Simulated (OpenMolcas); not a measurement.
# AlH3 (SMILES [H][Al]([H])[H]), step by step

We compute a single-point energy (HF/3-21G), then the energy (CASSCF(2,2)/3-21G), then a single-point energy (CASPT2(2,2)/3-21G), then the energy (SC-NEVPT2(2,2)/3-21G), then the energy (MRCI(2,2)/3-21G) of AlH3. 

The results are computed with OpenMolcas 26.06.

1 further run of the same task is left out (set aside as unsound or not needed).

## (1) The molecule

AlH3: 4 atoms, total charge 0, spin state singlet. SMILES: `[H][Al]([H])[H]`. The Al1–H4 distance was set to 2.329 Å, away from the relaxed value. At this shape a bond of the SMILES string is far longer than usual.

Bond lengths: Al1–H2 1.553 Å, Al1–H3 1.553 Å. Angles: H2–Al1–H3 120.0°.

## (2) The energy at HF/3-21G (run 1)

The input, step1.inp:

```
* AlH3 Hartree-Fock
>>> EXPORT MOLCAS_PRINT=2
&GATEWAY
BasLib=$CurrDir
Coord
4
angstrom
Al       0.401419       0.664652      -0.002210
H        1.954079       0.634152       0.012380
H       -0.348381       2.024512      -0.021350
H       -0.802830      -1.329300       0.004480
Basis=3-21G
Group=NoSym
&SEWARD
&SCF
PrOrbitals=1 1
```

The basis set 3-21G is read from a file made from the Basis Set Exchange's data (not shown).

Command:

```sh
$ export MOLCAS_MEM=1860
$ pymolcas step1.inp > step1.log
```

Output:

```text
--- Start Module: gateway ---
[...]
--- Stop Module: gateway /rc=_RC_ALL_IS_WELL_ ---
--- Start Module: seward ---
[...]
      Basis functions           19
--- Stop Module: seward /rc=_RC_ALL_IS_WELL_ ---
--- Start Module: scf ---
[...]
       Convergence after   7 Iterations
[...]
::    Total SCF energy                               -242.2206928049
[...]
      Total spin, S                                     0.0000000000
[...]
      Total electronic charge=   16.000000
      Total            charge=   -0.000000
[...]
      Dipole Moment (debye):
      Origin of the operator (angstrom)=    0.3879    0.6423   -0.0021
                   X=  8.1550E-01               Y=  1.3503E+00               Z= -4.3813E-03           Total=  1.5774E+00
      Quadrupole Moment (debye*angstrom):
[...]
--- Stop Module: scf /rc=_RC_ALL_IS_WELL_ ---
[...]
```

Run time: 0.96 s. Hardware: 1 thread of Intel Xeon 6975P-C (Granite Rapids), shared host; peak memory 0.37 GiB.

## (3) The energy at CASSCF(2,2)/3-21G (run 2)

The input, step2.input:

```
>>> EXPORT MOLCAS_PRINT=2

&GATEWAY
  BASLIB=$CurrDir
  COORD
  4
  angstrom
  Al       0.401419       0.664652      -0.002210
  H        1.954079       0.634152       0.012380
  H       -0.348381       2.024512      -0.021350
  H       -0.802830      -1.329300       0.004480
  BASIS=3-21G
  GROUP=NoSym

&SEWARD

&RASSCF
  FILEORB=$CurrDir/step1.ScfOrb
  SPIN=1
  NACTEL=2 0 0
  INACTIVE=7
  RAS2=2
  ORBLISTING=Nothing
  ORBAPPEAR=Compact
```

The basis set 3-21G is read from a file made from the Basis Set Exchange's data (not shown).

Command:

```sh
$ export MOLCAS_MEM=1860
$ pymolcas step2.input > step2.log
```

Output:

```text
--- Start Module: gateway ---
[...]
--- Stop Module: gateway /rc=_RC_ALL_IS_WELL_ ---
--- Start Module: seward ---
[...]
      Basis functions           19
--- Stop Module: seward /rc=_RC_ALL_IS_WELL_ ---
--- Start Module: rasscf ---
[...]
      Number of active orbitals                  2
[...]
      Spin quantum number                      0.0
[...]
      Active orbitals                            2
[...]
      Number of CSFs                             3
[...]
      Number of root(s) required                 1
[...]
      Convergence after 11 iterations
[...]
      printout of CI-coefficients larger than  0.05 for root  1
      energy=    -242.223396
      conf/sym  11     Coeff  Weight
             1  20   0.99842 0.99684
             3  02  -0.05619 0.00316
      Natural orbitals and occupation numbers for root  1
      sym 1:   1.993686   0.006314
      ************************************************************************************************************************
      *                                                    Final results                                                     *
[...]
::    RASSCF root number  1 Total energy:   -242.22339604
[...]
      Total electronic charge=   16.000000
      Total            charge=   -0.000000
[...]
      Dipole Moment (debye):
      Origin of the operator (angstrom)=    0.3879    0.6423   -0.0021
                   X=  8.1181E-01               Y=  1.3441E+00               Z= -5.1983E-03           Total=  1.5703E+00
      Quadrupole Moment (debye*angstrom):
[...]
--- Stop Module: rasscf /rc=_RC_ALL_IS_WELL_ ---
[...]
```

Run time: 1.1 s. Hardware: 1 thread of Intel Xeon 6975P-C (Granite Rapids), shared host; peak memory 0.37 GiB.

## (4) A single-point energy at CASPT2(2,2)/3-21G (run 3)

The input, step3.input:

```
* AlH3 CASPT2

&GATEWAY
  BasLib
  $CurrDir
  Coord
  4
  angstrom
  Al       0.401419       0.664652      -0.002210
  H        1.954079       0.634152       0.012380
  H       -0.348381       2.024512      -0.021350
  H       -0.802830      -1.329300       0.004480
  Basis
  3-21G
  Group
  NoSym

&SEWARD

&RASSCF
  FileOrb
  $CurrDir/step2.RasOrb
  Spin
  1
  Nactel
  2 0 0
  Inactive
  7
  Ras2
  2
  OrbListing
  Nothing
  OrbAppear
  Compact

&CASPT2
  Imaginary
  0.1
  Frozen
  5
```

The basis set 3-21G is read from a file made from the Basis Set Exchange's data (not shown).

Command:

```sh
$ export MOLCAS_MEM=1860
$ pymolcas step3.input > step3.log
```

Output:

```text
--- Start Module: gateway ---
[...]
--- Stop Module: gateway /rc=_RC_ALL_IS_WELL_ ---
[...]
      Basis functions           19
[...]
--- Start Module: rasscf ---
[...]
      Number of active orbitals                  2
[...]
      Spin quantum number                      0.0
[...]
      Active orbitals                            2
[...]
      Number of CSFs                             3
[...]
      Number of root(s) required                 1
[...]
      Convergence after  4 iterations
[...]
      printout of CI-coefficients larger than  0.05 for root  1
      energy=    -242.223396
      conf/sym  11     Coeff  Weight
             1  20   0.99842 0.99684
             3  02  -0.05619 0.00316
      Natural orbitals and occupation numbers for root  1
      sym 1:   1.993686   0.006314
      ************************************************************************************************************************
      *                                                    Final results                                                     *
[...]
::    RASSCF root number  1 Total energy:   -242.22339604
[...]
      Total electronic charge=   16.000000
      Total            charge=   -0.000000
[...]
      Dipole Moment (debye):
      Origin of the operator (angstrom)=    0.3879    0.6423   -0.0021
                   X=  8.1185E-01               Y=  1.3442E+00               Z= -5.2983E-03           Total=  1.5703E+00
      Quadrupole Moment (debye*angstrom):
[...]
--- Stop Module: rasscf /rc=_RC_ALL_IS_WELL_ ---
--- Start Module: caspt2 ---
[...]
 ###    WARNING: User changed nr of frozen orbitals.                         ###
 ###############################################################################
[...]
      E2 (Variational):          -0.0451663003
      Total energy:            -242.2685623408
[...]
      Reference weight:           0.97170
[...]
::    CASPT2 Root  1     Total energy:   -242.26856234
[...]
--- Stop Module: caspt2 /rc=_RC_ALL_IS_WELL_ ---
[...]
```

Wall time 1.1 s (1 thread of Intel Xeon 6975P-C (Granite Rapids), shared host); peak memory 0.37 GiB.

## (5) A single-point energy at SC-NEVPT2(2,2)/3-21G (run 4)

The input, step4.input:

```
* AlH3 NEVPT2

&GATEWAY
 BasLib
 $CurrDir
 Coord
 4
 angstrom
 Al       0.401419       0.664652      -0.002210
 H        1.954079       0.634152       0.012380
 H       -0.348381       2.024512      -0.021350
 H       -0.802830      -1.329300       0.004480
 Basis
 3-21G
 Group
 NoSym

&SEWARD

&RASSCF
 FileOrb
 $CurrDir/step2.RasOrb
 Spin
 1
 Nactel
 2 0 0
 Inactive
 7
 Ras2
 2
 OrbListing
 Nothing
 OrbAppear
 Compact

&CASPT2
 SC-NEVPT2
 Frozen
 5
```

The basis set 3-21G is read from a file made from the Basis Set Exchange's data (not shown).

Command:

```sh
$ export MOLCAS_MEM=1860
$ pymolcas step4.input > step4.log
```

Output:

```text
--- Start Module: gateway ---
[...]
--- Stop Module: gateway /rc=_RC_ALL_IS_WELL_ ---
[...]
      Basis functions           19
[...]
--- Start Module: rasscf ---
[...]
      Number of active orbitals                  2
[...]
      Spin quantum number                      0.0
[...]
      Active orbitals                            2
[...]
      Number of CSFs                             3
[...]
      Number of root(s) required                 1
[...]
      Convergence after  4 iterations
[...]
      printout of CI-coefficients larger than  0.05 for root  1
      energy=    -242.223396
      conf/sym  11     Coeff  Weight
             1  20   0.99842 0.99684
             3  02  -0.05619 0.00316
      Natural orbitals and occupation numbers for root  1
      sym 1:   1.993686   0.006314
      ************************************************************************************************************************
      *                                                    Final results                                                     *
[...]
::    RASSCF root number  1 Total energy:   -242.22339604
[...]
      Total electronic charge=   16.000000
      Total            charge=   -0.000000
[...]
      Dipole Moment (debye):
      Origin of the operator (angstrom)=    0.3879    0.6423   -0.0021
                   X=  8.1185E-01               Y=  1.3442E+00               Z= -5.2983E-03           Total=  1.5703E+00
      Quadrupole Moment (debye*angstrom):
[...]
--- Stop Module: rasscf /rc=_RC_ALL_IS_WELL_ ---
--- Start Module: caspt2 ---
[...]
 ###    WARNING: User changed nr of frozen orbitals.                         ###
 ###############################################################################
[...]
      E2 (Variational):          -0.0440488834
[...]
      E2 (Variational):          -0.0440486925
      Total energy:            -242.2674447329
[...]
      Reference weight:           0.97321
[...]
::    SC-NEVPT2 Root  1     Total energy:   -242.26744473
[...]
--- Stop Module: caspt2 /rc=_RC_ALL_IS_WELL_ ---
[...]
```

It took 1.1 s on 1 thread of Intel Xeon 6975P-C (Granite Rapids), shared host; peak memory 0.37 GiB.

## (6) The energy at MRCI(2,2)/3-21G (run 5)

The input, step5.inp:

```
&GATEWAY
BasLib = $CurrDir
Coord
4
angstrom
Al       0.401419       0.664652      -0.002210
H        1.954079       0.634152       0.012380
H       -0.348381       2.024512      -0.021350
H       -0.802830      -1.329300       0.004480
Basis = 3-21G
Group = NoSym
&SEWARD
&RASSCF
FileOrb = $CurrDir/step2.RasOrb
Spin = 1
Nactel = 2 0 0
Inactive = 7
Ras2 = 2
OrbListing = Nothing
OrbAppear = Compact
&MOTRA
LumOrb
Frozen = 5
&GUGA
Electrons = 6
Spin = 1
Inactive = 2
Active = 2
CIAll = 1
&MRCI
SDCI
```

The basis set 3-21G is read from a file made from the Basis Set Exchange's data (not shown).

Command:

```sh
$ export MOLCAS_MEM=1860
$ pymolcas step5.inp > step5.log
```

Output:

```text
--- Start Module: gateway ---
[...]
--- Stop Module: gateway /rc=_RC_ALL_IS_WELL_ ---
[...]
      Basis functions           19
[...]
      Number of active orbitals                  2
[...]
      Spin quantum number                      0.0
[...]
      Active orbitals                            2
[...]
      Number of CSFs                             3
[...]
      Number of root(s) required                 1
[...]
      Convergence after  4 iterations
[...]
      printout of CI-coefficients larger than  0.05 for root  1
      energy=    -242.223396
      conf/sym  11     Coeff  Weight
             1  20   0.99842 0.99684
             3  02  -0.05619 0.00316
      Natural orbitals and occupation numbers for root  1
      sym 1:   1.993686   0.006314
      ************************************************************************************************************************
      *                                                    Final results                                                     *
[...]
::    RASSCF root number  1 Total energy:   -242.22339604
[...]
      Dipole Moment (debye):
      Origin of the operator (angstrom)=    0.3879    0.6423   -0.0021
                   X=  8.1185E-01               Y=  1.3442E+00               Z= -5.2983E-03           Total=  1.5703E+00
      Quadrupole Moment (debye*angstrom):
[...]
      *** WARNING: Default frozen orbitals is overwritten by user input.
      *** Default values:   2
[...]
--- Start Module: guga ---
[...]
--- Stop Module: guga /rc=_RC_ALL_IS_WELL_ ---
--- Start Module: mrci ---
[...]
       (But an ACPF correction will be computed)
       USE THE DEFAULT ACPF G-VALUE GFAC=  0.33333333333333331
[...]
                      CI ENERGY:  -242.29030436
[...]
                ACPF CORRECTION:    -0.00340958
[...]
      Total electronic charge=   16.000000
      Total            charge=   -0.000000
[...]
     ACPF CORRECTION:     -0.00340958
[...]
  CI State   1     Total energy:   -242.29030436     QDav:     -0.00524810     QACPF:     -0.00340958
[...]
--- Stop Module: mrci /rc=_RC_ALL_IS_WELL_ ---
[...]
```

Run time: 1.1 s. Hardware: 1 thread of Intel Xeon 6975P-C (Granite Rapids), shared host; peak memory 0.37 GiB.

## (7) Outcome

| quantity | value |
| --- | --- |
| run 1, HF/3-21G: total energy | -242.22069 Eh |
| run 1, HF/3-21G: dipole moment | 1.58 D |
| run 1, HF/3-21G: HOMO energy | -9.60 eV |
| run 1, HF/3-21G: LUMO energy | 0.55 eV |
| run 1, HF/3-21G: HOMO–LUMO gap | 10.15 eV |
| run 2, CASSCF(2,2)/3-21G | no result (a known fault or a wrong state: its values are left out) |
| run 3, CASPT2(2,2)/3-21G | no result (a known fault or a wrong state: its values are left out) |
| run 4, SC-NEVPT2(2,2)/3-21G | no result (a known fault or a wrong state: its values are left out) |
| run 5, MRCI(2,2)/3-21G | no result (a known fault or a wrong state: its values are left out) |

**Reading.** One bond (run 1, HF/3-21G) is far stretched, which a spin-restricted single reference describes badly; a broken-symmetry solution may lie lower. 4 of the 5 runs ended normally but are set aside, since settings or state are in doubt.
